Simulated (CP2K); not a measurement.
# CH5BO (SMILES CBO): levels of theory compared

Wanted: a comparison of 3 runs (BLYP-D3(BJ)/DZVP-MOLOPT-SR-GTH, PBE/DZVP-MOLOPT-SR-GTH, PBE/TZV2P-MOLOPT-PBE-GTH) of CH5BO. 

Program for the calculation: CP2K 2026.2.

### 1 The structure to begin with

CH5BO has 8 atoms, charge 0, and is taken as a singlet. SMILES: `CBO`. The coordinates come from a PBE0-D4/def2-TZVP relaxation. This is one conformer, not always the lowest.

Bond lengths: C1–B2 1.559 Å, B2–O3 1.357 Å, C1–H4 1.092 Å, C1–H5 1.096 Å, C1–H6 1.096 Å, B2–H7 1.207 Å, O3–H8 0.960 Å. Angles: C1–B2–O3 119.4°, C1–B2–H7 121.8°, O3–B2–H7 118.7°, B2–C1–H4 113.4°, B2–C1–H5 110.2°, B2–C1–H6 110.2°, B2–O3–H8 113.1°, H4–C1–H5 108.7°, H4–C1–H6 108.7°, H5–C1–H6 105.3°.

### 2 The energy at BLYP-D3(BJ)/DZVP-MOLOPT-SR-GTH (core potential) (run 1)

Input file gas.inp:

```
&global
    project gas
    run_type ENERGY
    print_level MEDIUM
&end global

&force_eval
    method QUICKSTEP
    &dft
        basis_set_file_name BASIS_MOLOPT
        potential_file_name GTH_POTENTIALS
        &qs
            method GPW
            eps_default 1.0E-10
        &end qs
        &mgrid
            cutoff 400
            rel_cutoff 50
            ngrids 4
        &end mgrid
        &poisson
            periodic NONE
            poisson_solver WAVELET
        &end poisson
        &scf
            scf_guess ATOMIC
            eps_scf 1.0E-06
            max_scf 50
            &ot
                minimizer DIIS
                preconditioner FULL_ALL
            &end ot
            &outer_scf
                eps_scf 1.0E-06
                max_scf 8
            &end outer_scf
        &end scf
        &xc
            &xc_functional BLYP
            &end xc_functional
            &vdw_potential
                potential_type PAIR_POTENTIAL
                &pair_potential
                    type DFTD3(BJ)
                    parameter_file_name dftd3.dat
                    reference_functional BLYP
                    r_cutoff 15
                &end pair_potential
            &end vdw_potential
        &end xc
        &print
            &moments
                periodic F
                reference COM
                max_moment 1
            &end moments
            &mo_cubes
                nlumo 3
                nhomo -1
                write_cube F
            &end mo_cubes
            &hirshfeld OFF
            &end hirshfeld
        &end print
    &end dft
    &subsys
        &cell
            abc 13.6 13.6 13.6
            periodic NONE
        &end cell
        &coord
            C     -0.618600     0.710300    -0.324600
            B      0.508800    -0.240100     0.180200
            O      0.240700    -1.558300     0.355600
            H     -1.568300     0.201200    -0.499400
            H     -0.308500     1.205100    -1.251900
            H     -0.780500     1.520100     0.395700
            H      1.620500     0.163100     0.420800
            H      0.998200    -2.058400     0.667700
        &end coord
        &topology
            &center_coordinates
            &end center_coordinates
        &end topology
        &kind C
            basis_set DZVP-MOLOPT-SR-GTH-q4
            potential GTH-BLYP-q4
        &end kind
        &kind B
            basis_set DZVP-MOLOPT-SR-GTH-q3
            potential GTH-BLYP-q3
        &end kind
        &kind O
            basis_set DZVP-MOLOPT-SR-GTH-q6
            potential GTH-BLYP-q6
        &end kind
        &kind H
            basis_set DZVP-MOLOPT-SR-GTH-q1
            potential GTH-BLYP-q1
        &end kind
    &end subsys
&end force_eval
```

On the command line:

```console
$ OMP_NUM_THREADS=1 cp2k.psmp -i gas.inp -o gas.out
```

Output:

```text
CP2K| version string:                                       CP2K version 2026.2
[...]
 GLOBAL| Method name                                                        CP2K
[...]
 GLOBAL| Run type                                                         ENERGY
[...]
 DFT| Spin restricted Kohn-Sham (RKS) calculation                            RKS
 DFT| Multiplicity                                                             1
[...]
 DFT| Charge                                                                   0
[...]
 FUNCTIONAL| BECKE88:
 FUNCTIONAL| LYP:
[...]
 QS| Method:                                                                 GPW
[...]
 QS| Density cutoff [a.u.]:                                                200.0
[...]
 QS| Relative density cutoff [a.u.]:                                        25.0
[...]
                             - Atoms:                                          8
[...]
                             - Spherical basis functions:                     64
[...]
 Number of electrons:                                                         18
[...]
     1 OT DIIS     0.15E+00    5.8     0.19177758       -26.3540502759 -2.64E+01
[...]
    19 OT DIIS     0.15E+00    5.0     0.00000078       -27.5092970199 -3.76E-11
  *** SCF run converged in    19 steps ***
[...]
  Overlap energy of the core charge distribution:               0.00000369546301
  Self energy of the core charge distribution:                -68.10987434313257
  Core Hamiltonian energy:                                     20.79042164107141
  Hartree energy:                                              27.91064552571930
  Exchange-correlation energy:                                 -8.09311693498669
  Dispersion energy:                                           -0.00737660406399
  Total energy:                                               -27.50929701992953
[...]
  Dipole moment [Debye]
    X=  0.9511875E+00 Y= -0.2357620E+00 Z=  0.3172401E+00  Total=      1.0300402
[...]
 HOMO - LUMO gap [eV] :    6.509647
 ENERGY| Total FORCE_EVAL ( QS ) energy [hartree]            -27.509297019929534
[...]
```

Wall time 100 s (1 thread of Arm Neoverse V1, shared host); peak memory 1.9 GiB.

### 3 A single-point energy at PBE/DZVP-MOLOPT-SR-GTH (core potential) (run 2)

Input file mol.inp:

```
&FORCE_EVAL
    METHOD QS
    &DFT
        BASIS_SET_FILE_NAME BASIS_MOLOPT
        POTENTIAL_FILE_NAME GTH_POTENTIALS
        &QS
            METHOD GPW
            EPS_DEFAULT 1.0E-10
        &END
        &MGRID
            CUTOFF 400
            REL_CUTOFF 50
            NGRIDS 4
        &END
        &POISSON
            PERIODIC NONE
            POISSON_SOLVER WAVELET
        &END
        &SCF
            SCF_GUESS ATOMIC
            EPS_SCF 1.0E-06
            MAX_SCF 100
            ADDED_MOS 10
            &DIAGONALIZATION
                ALGORITHM STANDARD
            &END
            &MIXING
                METHOD PULAY_MIXING
                ALPHA 0.3
                NBUFFER 8
            &END
        &END
        &XC
            &XC_FUNCTIONAL PBE
            &END
        &END
        &PRINT
            &MOMENTS
                PERIODIC F
                REFERENCE COM
                MAX_MOMENT 1
            &END
            &MO ON
                ENERGIES T
                OCCUPATION_NUMBERS T
                NDIGITS 6
                &EACH
                    QS_SCF 0
                &END
                ADD_LAST NUMERIC
            &END
            &HIRSHFELD OFF
            &END
        &END
    &END
    &SUBSYS
        &CELL
            ABC 13.6 13.6 13.6
            PERIODIC NONE
        &END
        &COORD
            UNIT bohr
            C     -1.1689846     1.3422725    -0.6134051
            B      0.9614927    -0.4537232     0.3405286
            O      0.4548571    -2.9447602     0.6719866
            H     -2.9636575     0.3802129    -0.9437292
            H     -0.5829805     2.2773090    -2.3657481
            H     -1.4749312     2.8725727     0.7477646
            H      3.0623012     0.3082143     0.7951968
            H      1.8863246    -3.8898123     1.2617701
        &END
        &TOPOLOGY
            &CENTER_COORDINATES
            &END
        &END
        &KIND C
            BASIS_SET DZVP-MOLOPT-SR-GTH-q4
            POTENTIAL GTH-PBE-q4
        &END
        &KIND B
            BASIS_SET DZVP-MOLOPT-SR-GTH-q3
            POTENTIAL GTH-PBE-q3
        &END
        &KIND O
            BASIS_SET DZVP-MOLOPT-SR-GTH-q6
            POTENTIAL GTH-PBE-q6
        &END
        &KIND H
            BASIS_SET DZVP-MOLOPT-SR-GTH-q1
            POTENTIAL GTH-PBE-q1
        &END
    &END
&END

&GLOBAL
    PROJECT mol
    RUN_TYPE ENERGY
    PRINT_LEVEL MEDIUM
&END
```

On the command line:

```console
$ OMP_NUM_THREADS=1 cp2k.psmp -i mol.inp -o mol.out
```

Output:

```text
CP2K| version string:                                       CP2K version 2026.2
[...]
 GLOBAL| Method name                                                        CP2K
[...]
 GLOBAL| Run type                                                         ENERGY
[...]
 DFT| Spin restricted Kohn-Sham (RKS) calculation                            RKS
 DFT| Multiplicity                                                             1
[...]
 DFT| Charge                                                                   0
[...]
 FUNCTIONAL| PBE:
 QS| Method:                                                                 GPW
[...]
 QS| Density cutoff [a.u.]:                                                200.0
[...]
 QS| Relative density cutoff [a.u.]:                                        25.0
[...]
                             - Atoms:                                          8
[...]
                             - Spherical basis functions:                     64
[...]
 Number of electrons:                                                         18
[...]
     1 NoMix/Diag. 0.30E+00    6.0     1.30433853       -26.7641588699 -2.68E+01
[...]
    16 Pulay/Diag. 0.30E+00    5.9     0.00000094       -27.5514631970 -1.87E-05
  *** SCF run converged in    16 steps ***
[...]
  Overlap energy of the core charge distribution:               0.00000312378484
  Self energy of the core charge distribution:                -67.97302378380606
  Core Hamiltonian energy:                                     20.69242992298588
  Hartree energy:                                              27.86785169803676
  Exchange-correlation energy:                                 -8.13872415797142
  Total energy:                                               -27.55146319697000
[...]
  Dipole moment [Debye]
    X=  0.9366149E+00 Y= -0.2435569E+00 Z=  0.3144061E+00  Total=      1.0175552
 ENERGY| Total FORCE_EVAL ( QS ) energy [hartree]            -27.551463196970001
[...]
```

It took 1.7 min on 1 thread of Arm Neoverse V1, shared host; peak memory 3.5 GiB.

### 4 A single-point energy at PBE/TZV2P-MOLOPT-PBE-GTH (core potential) (run 3)

Input file mol.inp:

```
&GLOBAL
  PROJECT_NAME mol
  RUN_TYPE ENERGY
  PRINT_LEVEL MEDIUM
&END
&FORCE_EVAL
  METHOD Quickstep
  &DFT
    BASIS_SET_FILE_NAME BASIS_MOLOPT_UZH
    POTENTIAL_FILE_NAME POTENTIAL_UZH
    &QS
      METHOD GPW
      EPS_DEFAULT 1.0E-10
    &END
    &MGRID
      CUTOFF 400
      REL_CUTOFF 50
      NGRIDS 4
    &END
    &POISSON
      PERIODIC NONE
      POISSON_SOLVER WAVELET
    &END
    &SCF
      SCF_GUESS ATOMIC
      EPS_SCF 1.0E-06
      MAX_SCF 80
      ADDED_MOS 5
      &DIAGONALIZATION
        ALGORITHM STANDARD
      &END
      &MIXING
        METHOD BROYDEN_MIXING
        ALPHA 0.3
        NBUFFER 8
      &END
    &END
    &XC
      &XC_FUNCTIONAL PBE
      &END
    &END
    &PRINT
      &MOMENTS
        PERIODIC F
        REFERENCE COM
        MAX_MOMENT 1
      &END
      &MO ON
        ENERGIES T
        OCCUPATION_NUMBERS T
        NDIGITS 6
        &EACH
          QS_SCF 0
        &END
        ADD_LAST NUMERIC
      &END
      &HIRSHFELD OFF
      &END
    &END
  &END
  &SUBSYS
    &CELL
      ABC 13.6 13.6 13.6
      PERIODIC NONE
    &END
    &COORD
      C     -0.618600     0.710300    -0.324600
      B      0.508800    -0.240100     0.180200
      O      0.240700    -1.558300     0.355600
      H     -1.568300     0.201200    -0.499400
      H     -0.308500     1.205100    -1.251900
      H     -0.780500     1.520100     0.395700
      H      1.620500     0.163100     0.420800
      H      0.998200    -2.058400     0.667700
    &END
    &TOPOLOGY
      &CENTER_COORDINATES
      &END
    &END
    &KIND C
      BASIS_SET TZV2P-MOLOPT-PBE-GTH-q4
      POTENTIAL GTH-PBE-q4
    &END
    &KIND B
      BASIS_SET TZV2P-MOLOPT-PBE-GTH-q3
      POTENTIAL GTH-PBE-q3
    &END
    &KIND O
      BASIS_SET TZV2P-MOLOPT-PBE-GTH-q6
      POTENTIAL GTH-PBE-q6
    &END
    &KIND H
      BASIS_SET TZV2P-MOLOPT-PBE-GTH-q1
      POTENTIAL GTH-PBE-q1
    &END
  &END
&END
```

On the command line:

```console
$ OMP_NUM_THREADS=1 cp2k.psmp -i mol.inp > mol.out 2>&1
```

Output:

```text
CP2K| version string:                                       CP2K version 2026.2
[...]
 GLOBAL| Method name                                                        CP2K
[...]
 GLOBAL| Run type                                                         ENERGY
[...]
 DFT| Spin restricted Kohn-Sham (RKS) calculation                            RKS
 DFT| Multiplicity                                                             1
[...]
 DFT| Charge                                                                   0
[...]
 FUNCTIONAL| PBE:
 QS| Method:                                                                 GPW
[...]
 QS| Density cutoff [a.u.]:                                                200.0
[...]
 QS| Relative density cutoff [a.u.]:                                        25.0
[...]
                             - Atoms:                                          8
[...]
                             - Spherical basis functions:                    157
[...]
 Number of electrons:                                                         18
[...]
     1 NoMix/Diag. 0.30E+00    6.0     1.19392477       -27.0762935992 -2.71E+01
[...]
    26 Broy./Diag. 0.30E+00    6.6     0.00000041       -27.5565444652 -3.10E-07
  *** SCF run converged in    26 steps ***
[...]
  Overlap energy of the core charge distribution:               0.00000320182780
  Self energy of the core charge distribution:                -67.95930242510335
  Core Hamiltonian energy:                                     20.67109908654932
  Hartree energy:                                              27.86327449505994
  Exchange-correlation energy:                                 -8.13161882351690
  Total energy:                                               -27.55654446518319
[...]
  Dipole moment [Debye]
    X=  0.8462266E+00 Y= -0.2677812E+00 Z=  0.2931867E+00  Total=      0.9347538
 ENERGY| Total FORCE_EVAL ( QS ) energy [hartree]            -27.556544465183190
[...]
```

Run time: 2.9 min. Hardware: 1 thread of Arm Neoverse V1, shared host; peak memory 3.7 GiB.

### 5 All runs side by side

| run | level | core potential | iteration cap | energy (Eh) | dipole moment (D) | HOMO energy (eV) | LUMO energy (eV) | wall time |
| --- | --- | --- | --- | --- | --- | --- | --- | --- |
| 1 | BLYP-D3(BJ)/DZVP-MOLOPT-SR-GTH (core potential) | GTH-BLYP | 50 | -27.509297 | 1.03 | -6.95 | -0.44 | 100 s |
| 2 | PBE/DZVP-MOLOPT-SR-GTH (core potential) | GTH-PBE | 100 | -27.551463 | 1.02 | -7.02 | -0.65 | 1.7 min |
| 3 | PBE/TZV2P-MOLOPT-PBE-GTH (core potential) | GTH-PBE | 80 | -27.556544 | 0.93 | -7.10 | -0.77 | 2.9 min |

### 6 Summary of results

| quantity | value |
| --- | --- |
| run 3: total energy | -27.55654 Eh |
| run 3: dipole moment | 0.93 D |
| run 3: HOMO energy | -7.10 eV |
| run 3: LUMO energy | -0.77 eV |
| run 3: HOMO–LUMO gap | 6.33 eV |

The dipole moment (its size) runs from 0.93 D (PBE/TZV2P-MOLOPT-PBE-GTH) to 1.03 D (BLYP-D3(BJ)/DZVP-MOLOPT-SR-GTH). The two ends differ in method and basis. The HOMO–LUMO gap runs from 6.33 eV (PBE/TZV2P-MOLOPT-PBE-GTH) to 6.51 eV (BLYP-D3(BJ)/DZVP-MOLOPT-SR-GTH). Totals of different functionals can't be ranked against each other. All runs together took 6.2 min, the longest 2.9 min.
